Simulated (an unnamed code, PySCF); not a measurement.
System: C$_{4}$H$_{8}$Cl$_{2}$, charge 0, multiplicity 1. 
Coordinates optimised at B3LYP-D3(BJ)/def2-TZVP (unnamed code):
```
C
H 1 1.0876
C 1 1.5149 2 110.81
H 3 1.0888 1 111.02 2 57.06
H 3 1.0908 4 108.48 1 -122.17
H 3 1.0929 4 108.43 5 -117.62
C 1 1.5200 2 110.00 3 -125.55
H 7 1.0937 1 107.81 2 70.81
H 7 1.0944 8 107.23 1 -117.25
C 7 1.5147 8 109.20 9 -116.76
H 10 1.0862 7 111.69 8 -176.56
H 10 1.0865 11 109.66 7 123.67
Cl 10 1.8105 11 106.31 12 114.21
Cl 1 1.8280 2 104.09 7 -117.24
```
Charge 0, spin multiplicity 1.


Quantity: enthalpy of formation at 298 K (from the atomisation energy, B3LYP-D3(BJ)/def2-TZVP harmonic zero-point and thermal terms from PySCF, and the atoms' enthalpies of formation in the G2/97 table; no spin-orbit terms, and no core term in the frozen-core levels), in kcal/mol. Cores are frozen in the correlated levels unless marked. Open shells are spin-unrestricted. No spin-orbit coupling. Non-relativistic. The coupled-cluster limit lacks core correlation, which all-electron functionals hold. Basis-set limits of correlation are two-point, X^-3; Hartree-Fock from the larger set.

Measured: -46.6 kcal/mol (CRC Handbook, as tabulated in the package chemicals); it holds spin-orbit and relativistic effects, and any other conformers, which these rows lack, and core correlation, which the frozen-core levels lack. This is an older compilation, not checked against later work.

| level | program | enthalpy of formation at 298 K (kcal/mol) | error against measurement |
|---|---|---|---|
| HF/6-31G | unnamed code | 327.5 | 374.1 |
| HF/aug-cc-pV(T+d)Z | unnamed code | 274.3 | 320.9 |
| HF/cc-pV(Q+d)Z | unnamed code | 273.2 | 319.8 |
| r2SCAN-D3(BJ)/def2-TZVPD | unnamed code + dftd3 | -50.9 | -4.3 |
| B2GP-PLYP-D3(BJ)/def2-TZVPD | unnamed code + dftd3 | -31.9 | 14.7 |
| B2GP-PLYP-D4/def2-TZVPD | unnamed code + dftd4 | -30.3 | 16.3 |
| MP2/CBS(cc-pV(T+d)Z,cc-pV(Q+d)Z) | unnamed code | -66.6 | -20.0 |
| CCSD(T)/cc-pV(D+d)Z | unnamed code | 41.6 | 88.2 |
| CCSD(T) with core electrons (1s frozen past Ne)/cc-pwCVTZ | unnamed code | -22.2 | 24.4 |
| CCSD(T)/CBS(cc-pV(T+d)Z,cc-pV(Q+d)Z) | unnamed code | -46.5 | 0.1 |
